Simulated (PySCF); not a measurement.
**C5H12O (2-methyl-2-butanol): levels of theory compared**

Wanted: a comparison of 5 runs (BHLYP/6-31G*, M06-L/6-31G*, SVWN5/6-31G*, TPSS/6-31G*, r2SCAN/6-31G*) of C5H12O (2-methyl-2-butanol). The job is set up through a Python script.

The calculation is run with PySCF 2.14.0.

## 1. The molecule

The species is C5H12O (18 atoms), meant as a singlet with charge 0. SMILES: `CCC(C)(C)O`. The coordinates come from a PBE0-D4/def2-TZVP relaxation. This is one conformer, not always the lowest.

Some bond lengths: C1–C2 1.518 Å, C2–C3 1.527 Å, C3–C4 1.523 Å, C3–C5 1.523 Å, C3–O6 1.427 Å, C1–H7 1.092 Å, C1–H8 1.093 Å, C1–H9 1.093 Å, C2–H10 1.094 Å, C2–H11 1.094 Å, C4–H12 1.092 Å, C4–H13 1.094 Å, C4–H14 1.092 Å, C5–H15 1.094 Å, C5–H16 1.092 Å, C5–H17 1.092 Å. Some angles: C1–C2–C3 115.8°, C2–C3–C4 111.7°, C2–C3–C5 111.7°, C2–C3–O6 103.8°, C4–C3–C5 110.7°, C4–C3–O6 109.3°, C5–C3–O6 109.3°, C1–C2–H10 110.0°, C1–C2–H11 110.0°, C3–C2–H10 107.1°.

## 2. A single-point energy at BHLYP/6-31G(d) (spherical functions) (run 1)

Input file input.xyz:

```xyz
18

C      1.136810    -0.888300    -1.354630
C     -0.313630    -0.625240    -0.992150
C     -0.544890     0.189150     0.278320
C     -0.002810    -0.521960     1.510590
C      0.041520     1.589630     0.165120
O     -1.966290     0.278370     0.371470
H      1.197520    -1.474600    -2.273900
H      1.657420    -1.451730    -0.576690
H      1.690790     0.037950    -1.524600
H     -0.813730    -0.096750    -1.809720
H     -0.846380    -1.573310    -0.869040
H     -0.437560    -1.520340     1.593310
H     -0.257840     0.038410     2.415490
H      1.084710    -0.614600     1.480180
H     -0.212030     2.180400     1.050910
H     -0.362350     2.099200    -0.712290
H      1.130480     1.568690     0.088010
H     -2.181760     0.785030     1.159620
```

Input file run.py:

```python
# CCC(C)(C)O
from pyscf import gto, dft

mol = gto.M(
    atom='input.xyz',
    verbose=3,
    spin=0,
    max_memory=1860,
    basis='6-31g*',
    charge=0,
)

ks = dft.RKS(mol, xc='bhandhlyp')
ks.grids.level = 5
ks.conv_tol = 1e-10
ks.kernel()
if not ks.converged:
    ks = ks.newton().run(ks.mo_coeff, ks.mo_occ)

e_tot = ks.e_tot
print('Final energy', e_tot)
```

Command:

```console
$ OMP_NUM_THREADS=1 python run.py
```

The log of the run:

```text
converged SCF energy = -272.806020217194
Final energy -272.80602021719443
```

It took 41 s on 1 thread of Intel Xeon at 2.70GHz, shared host; peak memory 0.59 GiB.

## 3. The energy at M06-L/6-31G(d) (spherical functions) (run 2)

Input file mol.xyz:

```xyz
18

C      1.136810    -0.888300    -1.354630
C     -0.313630    -0.625240    -0.992150
C     -0.544890     0.189150     0.278320
C     -0.002810    -0.521960     1.510590
C      0.041520     1.589630     0.165120
O     -1.966290     0.278370     0.371470
H      1.197520    -1.474600    -2.273900
H      1.657420    -1.451730    -0.576690
H      1.690790     0.037950    -1.524600
H     -0.813730    -0.096750    -1.809720
H     -0.846380    -1.573310    -0.869040
H     -0.437560    -1.520340     1.593310
H     -0.257840     0.038410     2.415490
H      1.084710    -0.614600     1.480180
H     -0.212030     2.180400     1.050910
H     -0.362350     2.099200    -0.712290
H      1.130480     1.568690     0.088010
H     -2.181760     0.785030     1.159620
```

Input file job.py:

```python
# CCC(C)(C)O
from pyscf import gto, dft

mol = gto.M(
    atom='mol.xyz',
    charge=0,
    max_memory=1860,
    verbose=4,
    basis='6-31g*',
)

myscf = dft.RKS(mol, xc='m06-l')
myscf.grids.level = 5
myscf.conv_tol = 1e-10
myscf.kernel()
if not myscf.converged:
    myscf = myscf.newton().run(myscf.mo_coeff, myscf.mo_occ)

energy = myscf.e_tot
print('E = %.10f Eh' % energy)
```

Command:

```console
$ OMP_NUM_THREADS=1 python job.py
```

The log of the run:

```text
PySCF version 2.14.0

[... 88 lines left out ...]
converged SCF energy = -272.930989678873
E = -272.9309896789 Eh
```

It took 78 s on 1 thread of Intel Xeon at 2.70GHz, shared host; peak memory 0.65 GiB.

Runs 3 to 4 aren't shown in full; the table further down has their settings and results.

## 4. The energy at r2SCAN/6-31G(d) (spherical functions) (run 5)

Input file geometry.xyz:

```xyz
18

C      1.136810    -0.888300    -1.354630
C     -0.313630    -0.625240    -0.992150
C     -0.544890     0.189150     0.278320
C     -0.002810    -0.521960     1.510590
C      0.041520     1.589630     0.165120
O     -1.966290     0.278370     0.371470
H      1.197520    -1.474600    -2.273900
H      1.657420    -1.451730    -0.576690
H      1.690790     0.037950    -1.524600
H     -0.813730    -0.096750    -1.809720
H     -0.846380    -1.573310    -0.869040
H     -0.437560    -1.520340     1.593310
H     -0.257840     0.038410     2.415490
H      1.084710    -0.614600     1.480180
H     -0.212030     2.180400     1.050910
H     -0.362350     2.099200    -0.712290
H      1.130480     1.568690     0.088010
H     -2.181760     0.785030     1.159620
```

Input file run.py:

```python
# CCC(C)(C)O
from pyscf import gto, dft

mol = gto.M(
    atom='geometry.xyz',
    spin=0,
    verbose=4,
    charge=0,
    basis='6-31g*',
    max_memory=1860,
)

mf = dft.RKS(mol)
mf.xc = 'r2scan'
mf.conv_tol = 1e-10
mf.grids.level = 5
mf.kernel()
if not mf.converged:
    mf = mf.newton().run(mf.mo_coeff, mf.mo_occ)

energy = mf.e_tot
print('E = %.10f Eh' % energy)
```

Command:

```console
$ OMP_NUM_THREADS=1 python run.py
```

The log of the run:

```text
PySCF version 2.14.0

[... 91 lines left out ...]
converged SCF energy = -272.80197632566
E = -272.8019763257 Eh
```

It took 84 s on 1 thread of Intel Xeon at 2.70GHz, shared host; peak memory 0.65 GiB.

## 5. All runs side by side

| run | level | energy (Eh) | dipole moment (D) | HOMO energy (eV) | LUMO energy (eV) | wall time |
| --- | --- | --- | --- | --- | --- | --- |
| 1 | BHLYP/6-31G* (spherical functions) | -272.806020 | 1.52 | -9.01 | 3.12 | 41 s |
| 2 | M06-L/6-31G* (spherical functions) | -272.930990 | 1.38 | -6.04 | 1.98 | 78 s |
| 3 | SVWN5/6-31G* (spherical functions) | -270.542084 | 1.38 | -5.68 | 1.05 | 34 s |
| 4 | TPSS/6-31G* (spherical functions) | -273.013123 | 1.36 | -5.72 | 1.62 | 92 s |
| 5 | r2SCAN/6-31G* (spherical functions) | -272.801976 | 1.42 | -6.02 | 1.86 | 84 s |

## 6. What came out

| quantity | value |
| --- | --- |
| run 5: total energy | -272.80198 Eh |
| run 5: dipole moment | 1.42 D |
| run 5: HOMO energy | -6.02 eV |
| run 5: LUMO energy | 1.86 eV |
| run 5: HOMO–LUMO gap | 7.88 eV |

In words: The dipole moment (its size) runs from 1.36 D (TPSS/6-31G*) to 1.52 D (BHLYP/6-31G*). The HOMO–LUMO gap runs from 6.73 eV (SVWN5/6-31G*) to 12.14 eV (BHLYP/6-31G*). Totals of different functionals can't be ranked against each other. All runs together took 5.5 min, the longest 92 s.
